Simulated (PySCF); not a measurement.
PySCF input file for CH, SMILES [CH] (connectivity only; charge and spin as stated), charge +1, multiplicity 1, PBE/def2-TZVPD. The structure is a stationary point at B3LYP-D3(BJ)/def2-TZVPD.

```python
import numpy as np
from pyscf import gto, scf, dft, lo
from pyscf.data import radii
from pyscf.prop.polarizability import rks as pol

mol = gto.M(
    atom='''
    C     0.00000000    0.00000000   -0.16252067
    H     0.00000000    0.00000000    0.97512400
    ''',
    basis='def2-TZVPD',
    charge=1,
    spin=0,
    symmetry=True,
    symmetry_subgroup='C2v',
    max_memory=1600,
    verbose=4,
)
mf = dft.RKS(mol, xc='pbe').density_fit(auxbasis='def2-universal-jkfit')
mf.grids.level = 3
mf.conv_tol = 1e-10
mf.max_cycle = 100
mf.kernel()
mf.analyze()

# [left out here: the lines that compute and print the populations, bond orders and multipoles]
```

It prints:

```
PySCF version 2.14.0

[INPUT] verbose = 4
[INPUT] num. atoms = 2
[INPUT] num. electrons = 6
[INPUT] charge = 1
[INPUT] spin (= nelec alpha-beta = 2S) = 0
[INPUT] symmetry True subgroup C2v
[INPUT] Mole.unit = angstrom
[INPUT] Symbol           X                Y                Z      unit          X                Y                Z       unit  Magmom
[INPUT]  1 C      0.000000000000   0.000000000000  -0.162520670000 AA    0.000000000000   0.000000000000  -0.307119555881 Bohr   0.0
[INPUT]  2 H      0.000000000000   0.000000000000   0.975124000000 AA    0.000000000000   0.000000000000   1.842717297490 Bohr   0.0

nuclear repulsion = 2.79090945463666
point group symmetry = Coov, use subgroup C2v
symmetry origin: [ 0.00000000e+00  0.00000000e+00 -5.39921749e-09]
symmetry axis x: [1. 0. 0.]
symmetry axis y: [0. 1. 0.]
symmetry axis z: [0. 0. 1.]
num. orbitals of irrep A1 = 22
num. orbitals of irrep A2 = 4
num. orbitals of irrep B1 = 10
num. orbitals of irrep B2 = 10
number of shells = 18
number of NR pGTOs = 63
number of NR cGTOs = 46
basis = def2-TZVPD
ecp = {}


[settings echo left out]
init E= -38.3387641247952
HOMO (A1) = -0.280211597672945  LUMO (B2) = -0.166353526459003  gap/eV = 3.09824
cycle= 1 E= -37.9732691063236  delta_E= 0.365  |g|= 0.382  |ddm|= 0.833
HOMO (A1) = -0.764886865367693  LUMO (B2) = -0.69789237636708  gap/eV = 1.82301
cycle= 2 E= -38.0029252016684  delta_E= -0.0297  |g|= 0.279  |ddm|= 0.593
HOMO (A1) = -0.676348188340956  LUMO (B2) = -0.598999863586449  gap/eV = 2.10476
cycle= 3 E= -38.0255771414646  delta_E= -0.0227  |g|= 0.0219  |ddm|= 0.286
HOMO (A1) = -0.672814912242515  LUMO (B2) = -0.593688062463153  gap/eV = 2.15315
cycle= 4 E= -38.0257434542712  delta_E= -0.000166  |g|= 0.00509  |ddm|= 0.0282
HOMO (A1) = -0.67147054183668  LUMO (B2) = -0.592475201193057  gap/eV = 2.14957
cycle= 5 E= -38.0257530614127  delta_E= -9.61e-06  |g|= 0.000182  |ddm|= 0.00617
HOMO (A1) = -0.671540958262103  LUMO (B2) = -0.592521681062781  gap/eV = 2.15022
cycle= 6 E= -38.0257530721417  delta_E= -1.07e-08  |g|= 8.04e-06  |ddm|= 0.000199
HOMO (A1) = -0.67153641369956  LUMO (B2) = -0.592518973766716  gap/eV = 2.15017
cycle= 7 E= -38.0257530721594  delta_E= -1.77e-11  |g|= 9.85e-07  |ddm|= 1.29e-05
HOMO (A1) = -0.671536773643641  LUMO (B2) = -0.592519045316923  gap/eV = 2.15018
Extra cycle  E= -38.0257530721596  delta_E= -1.78e-13  |g|= 2.86e-07  |ddm|= 1.48e-06
converged SCF energy = -38.0257530721596
**** SCF Summaries ****
Total Energy =                         -38.025753072159603
Nuclear Repulsion Energy =               2.790909454636658
One-electron Energy =                  -53.526942537194742
Two-electron Energy =                   12.710280010398485
Two-electron Coulomb Energy =           17.930028056019410
DFT Exchange-Correlation Energy =       -5.219748045620925
HOMO-LUMO gap [eV] =                     2.150181907921831
Wave-function symmetry = A1
occupancy for each irrep:     A1   A2   B1   B2
                               3    0    0    0
**** MO energy ****
MO #1 (A1 #1), energy= -10.5111741873194 occ= 2
MO #2 (A1 #2), energy= -0.992043576163457 occ= 2
MO #3 (A1 #3), energy= -0.671536773643641 occ= 2
MO #4 (B1 #1), energy= -0.592519045316922 occ= 0
MO #5 (B2 #1), energy= -0.592519045316923 occ= 0
MO #6 (A1 #4), energy= -0.247838397209364 occ= 0
MO #7 (A1 #5), energy= -0.146285776559651 occ= 0
MO #8 (B1 #2), energy= -0.0963074082680996 occ= 0
MO #9 (B2 #2), energy= -0.0963074082680988 occ= 0
MO #10 (A1 #6), energy= -0.066790929498648 occ= 0
MO #11 (B1 #3), energy= -0.0363454674175546 occ= 0
MO #12 (B2 #3), energy= -0.0363454674175537 occ= 0
MO #13 (A1 #7), energy= -0.0338671519638751 occ= 0
MO #14 (A2 #1), energy= -0.0338666721517047 occ= 0
MO #15 (A1 #8), energy= 0.00959871889785902 occ= 0
MO #16 (A1 #9), energy= 0.117675906527452 occ= 0
MO #17 (B1 #4), energy= 0.133900701748015 occ= 0
MO #18 (B2 #4), energy= 0.133900701748021 occ= 0
MO #19 (A1 #10), energy= 0.163848294330087 occ= 0
MO #20 (A1 #11), energy= 0.368186821834019 occ= 0
MO #21 (B1 #5), energy= 0.434602110427019 occ= 0
MO #22 (B2 #5), energy= 0.43460211042702 occ= 0
MO #23 (A1 #12), energy= 0.470250799352673 occ= 0
MO #24 (A2 #2), energy= 0.470251002084469 occ= 0
MO #25 (A1 #13), energy= 0.582242060966045 occ= 0
MO #26 (B1 #6), energy= 0.954619823570818 occ= 0
MO #27 (B2 #6), energy= 0.954619823570822 occ= 0
MO #28 (A1 #14), energy= 1.07875889090709 occ= 0
MO #29 (A1 #15), energy= 1.24984593293713 occ= 0
MO #30 (B1 #7), energy= 1.41472276541334 occ= 0
MO #31 (B2 #7), energy= 1.41472276541334 occ= 0
MO #32 (A1 #16), energy= 1.80142301334877 occ= 0
MO #33 (A1 #17), energy= 2.11469686498198 occ= 0
MO #34 (A1 #18), energy= 2.17160401918706 occ= 0
MO #35 (A2 #3), energy= 2.171604282214 occ= 0
MO #36 (B1 #8), energy= 2.18407772795681 occ= 0
MO #37 (B2 #8), energy= 2.18407772795681 occ= 0
MO #38 (B1 #9), energy= 2.51591231887982 occ= 0
MO #39 (B2 #9), energy= 2.51591231887982 occ= 0
MO #40 (A2 #4), energy= 2.54567116601626 occ= 0
MO #41 (A1 #19), energy= 2.54567208140006 occ= 0
MO #42 (B1 #10), energy= 2.65202916327867 occ= 0
MO #43 (B2 #10), energy= 2.65202916327867 occ= 0
MO #44 (A1 #20), energy= 2.90565452684902 occ= 0
MO #45 (A1 #21), energy= 3.68370433002717 occ= 0
MO #46 (A1 #22), energy= 20.8161010070771 occ= 0
 ** Mulliken pop on meta-lowdin orthogonal AOs  **
 ** Mulliken pop  **
pop of  0 C 1s            1.99988
pop of  0 C 2s            1.81870
pop of  0 C 3s            0.00720
pop of  0 C 4s            0.00029
pop of  0 C 5s            0.00003
pop of  0 C 6s            0.00004
pop of  0 C 2px           0.00000
pop of  0 C 2py           0.00000
pop of  0 C 2pz           1.41683
pop of  0 C 3px           0.00000
pop of  0 C 3py           0.00000
pop of  0 C 3pz           0.01225
pop of  0 C 4px           0.00000
pop of  0 C 4py           0.00000
pop of  0 C 4pz           0.00059
pop of  0 C 3dxy          0.00000
pop of  0 C 3dyz          0.00000
pop of  0 C 3dz^2         0.01152
pop of  0 C 3dxz          0.00000
pop of  0 C 3dx2-y2       0.00000
pop of  0 C 4dxy          0.00000
pop of  0 C 4dyz          0.00000
pop of  0 C 4dz^2         0.00012
pop of  0 C 4dxz          0.00000
pop of  0 C 4dx2-y2       0.00000
pop of  0 C 5dxy          0.00000
pop of  0 C 5dyz          0.00000
pop of  0 C 5dz^2         0.00022
pop of  0 C 5dxz          0.00000
pop of  0 C 5dx2-y2       0.00000
pop of  0 C 4f-3          0.00000
pop of  0 C 4f-2          0.00000
pop of  0 C 4f-1          0.00000
pop of  0 C 4f+0          0.00084
pop of  0 C 4f+1          0.00000
pop of  0 C 4f+2          0.00000
pop of  0 C 4f+3          0.00000
pop of  1 H 1s            0.70540
pop of  1 H 2s            0.01818
pop of  1 H 3s            0.00542
pop of  1 H 2px           0.00000
pop of  1 H 2py           0.00000
pop of  1 H 2pz           0.00215
pop of  1 H 3px           0.00000
pop of  1 H 3py           0.00000
pop of  1 H 3pz           0.00032
 [note: PySCF takes these on meta-Lowdin orbitals]
 ** Mulliken atomic charges  **
charge of    0C =      0.73148
charge of    1H =      0.26852

WARN: System has nonzero charge 1; the dipole moment is origin-dependent.
Location of origin: [0. 0. 0.]

Dipole moment(X, Y, Z, Debye):  0.00000,  0.00000,  1.39589
Mulliken charges [0.692 0.308] spin [0. 0.]
lowdin charges [0.9555 0.0445] spin [0. 0.]
meta_lowdin charges [0.7315 0.2685] spin [0. 0.]
IAO charges [0.6948 0.3052] spin [0. 0.]
bond order C1-H2: Mayer 0.894, Wiberg (Lowdin) 1.274
dipole / D [0.     0.     1.3959] traceless quadrupole (Buckingham) / D A [[ 0.2268  0.      0.    ]
 [ 0.      0.2268  0.    ]
 [ 0.      0.     -0.4535]]
ESP charges [0.6501 0.3499]
Isotropic polarizability 7.87367267203
Polarizability anisotropy 1.22494215137
```

Self-consistency was reached.
